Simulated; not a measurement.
**C₂H₄ ··· CH₃Cl**

The pair of C₂H₄ (SMILES C=C, atoms 1–6) and CH₃Cl (SMILES CCl, atoms 7–11), both closed shells, in one local arrangement (a lower one may exist), relaxed at PBE0-D4/def2-TZVP:

C1  (-0.248, -0.278, -1.777)
C2  (0.025, 0.991, -1.519)
H3  (-1.264, -0.657, -1.761)
H4  (0.534, -0.990, -2.022)
H5  (1.041, 1.372, -1.542)
H6  (-0.757, 1.704, -1.280)
C7  (0.123, -0.398, 1.839)
Cl8  (0.251, -0.775, 3.569)
H9  (0.368, -1.289, 1.267)
H10  (0.821, 0.402, 1.602)
H11  (-0.895, -0.083, 1.624)
(Å)

Program: an electronic-structure code. Basis: def2-TZVPPD, with def2-QZVPPD for the basis limit. Cores are frozen in the correlated methods. B3LYP uses VWN-RPA correlation. Extrapolation: Hartree–Fock as exp(−7.88 √X), correlation as X^−2.97. Interaction energies count from these two fragments, frozen as in the pair, with the counterpoise correction; negative means bound.

(1) What is the interaction energy by CCSD(T) at an estimated basis limit (MP2 extrapolated from triple and quadruple zeta, plus CCSD(T) − MP2 in triple zeta)? (Judge from chemistry; the value comes from the calculation.)

No T1 diagnostic of these runs exceeds 0.011.

## Answers

(1) Computed: -5.0 kJ/mol. Hartree–Fock alone gives 1.4 kJ/mol at the basis limit, so without correlation the pair would not bind at this distance. It counts from the two fragments frozen as in the pair.

The same quantity by other methods in triple zeta, and each one's difference from that estimate:
| method | E_int (kJ/mol) | difference |
| --- | --- | --- |
| PBE-D4 | -5.9 | -0.9 |
| revPBE-D4 | -5.0 | 0.0 |
| BLYP-D4 | -4.3 | 0.7 |
| r2SCAN-D4 | -5.3 | -0.3 |
| B97M-V | -4.9 | 0.1 |
| PBE0-D4 | -5.5 | -0.4 |
| B3LYP-D4 | -4.8 | 0.2 |
| HSE06-D4 | -5.4 | -0.4 |
| wB97X-V | -5.0 | 0.1 |
| wB97M-V | -4.8 | 0.2 |
| B2PLYP | -1.7 | 3.3 |
| HF | 1.4 | 6.4 |
| MP2 | -5.0 | 0.0 |
| CCSD | -3.5 | 1.5 |
| CCSD(T) | -4.4 | 0.6 |
Differences are method less estimate.

Basis-set superposition shift (counterpoise-corrected less uncorrected): CCSD(T) 1.9; MP2 2.0; HF 0.3; PBE0-D4 0.4; wB97M-V 0.4 kJ/mol.

For scale, one of the runs: CCSD(T)/def2-TZVPPD, 281 basis functions, launched by `dft run in.yaml --threads 4 --pin off --events-out ev --progress --plain --max-ram 9574MiB`. Hardware: 4 CPU threads of an Arm Neoverse V1, shared host. Wall time 3.3 min; peak host memory 8 GiB.
